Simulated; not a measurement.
Input file for the program: U-CCSD(T)/def2-TZVPPD on NaF, a point of a bond scan (R = 1.927 Å). Files ending in .json are basis or fitting sets from the Basis Set Exchange.

Input:
```yaml
crystal:
  periodic: [false, false, false]
  atoms:
    - {symbol: Na, position_ang: [-0.00000000, -0.00000000, -0.86715616]}
    - {symbol: F, position_ang: [0.00000000, 0.00000000, 1.05985753]}
basis:
  gaussian:
    orbitals: def2-TZVPPD.json
correlation: {method: ccsd_t, electrons: outside_noble_gas}
scf: {omitted_lower_state_checks: [cluster_reference]}
magnetization: {spin_polarized: true, initial_magnetization: 0}
```

Output:

```
WARN dft: RAYON_NUM_THREADS=1 ignored (pool sized by the plan → 1); use --threads N
Functional definition: HF
these checks for a lower state are left out or cut short: cluster_reference
integrals: 0.07 GiB planned
572 factors; integrals over basis functions are off by at most 7.9e-4 eV
mean field: 0.14 GiB planned
mean field evaluation 1: about -7109.6833 eV, gradient 2.8e1 eV
mean field evaluation 2: about -7109.6834 eV, gradient 2.8e1 eV
mean field evaluation 4: about -7112.2749 eV, gradient 7.6e-1 eV
mean field evaluation 8: about -7112.2775 eV, gradient 2.7e-4 eV
mean field -7112.27753938 eV, -261.3713786972 hartree, gradient 1.8e-6 eV, S^2 0.000000; 0 other end points of the search recorded, 0 dependent functions left out
6 core orbitals not correlated
reference -7112.27753938 eV, -261.3713786972 hartree; 4, 4 occupied and 65, 65 virtual orbitals, 572 factors
second order -7.63025876 eV of doubles, -0.00000000 eV of singles
coupled cluster: 0.23 GiB planned
cycle   1  -7.34420250 eV  change    2.9e-1 eV  update   7.6e-2
cycle   2  -7.50156705 eV  change   -1.6e-1 eV  update   2.9e-2
cycle   3  -7.54176530 eV  change   -4.0e-2 eV  update   1.3e-2
cycle   4  -7.54370720 eV  change   -1.9e-3 eV  update   4.5e-3
cycle   5  -7.54010339 eV  change    3.6e-3 eV  update   1.9e-3
cycle   6  -7.53932211 eV  change    7.8e-4 eV  update   7.6e-4
cycle   7  -7.53949664 eV  change   -1.7e-4 eV  update   3.5e-4
cycle   8  -7.53956913 eV  change   -7.2e-5 eV  update   1.5e-4
cycle   9  -7.53955389 eV  change    1.5e-5 eV  update   5.6e-5
cycle  10  -7.53956391 eV  change   -1.0e-5 eV  update   2.3e-5
cycle  11  -7.53956676 eV  change   -2.8e-6 eV  update   1.0e-5
cycle  12  -7.53955759 eV  change    9.2e-6 eV  update   5.0e-6
perturbative correction -0.22417230 eV, -0.0082381801 hartree
Total energy: -7120.04126927 eV, -261.6566905082 hartree
Checks for a lower state left out: cluster_reference
```

The calculation finished and met its thresholds.

Cost: about 1.5 core-seconds (a rough figure).
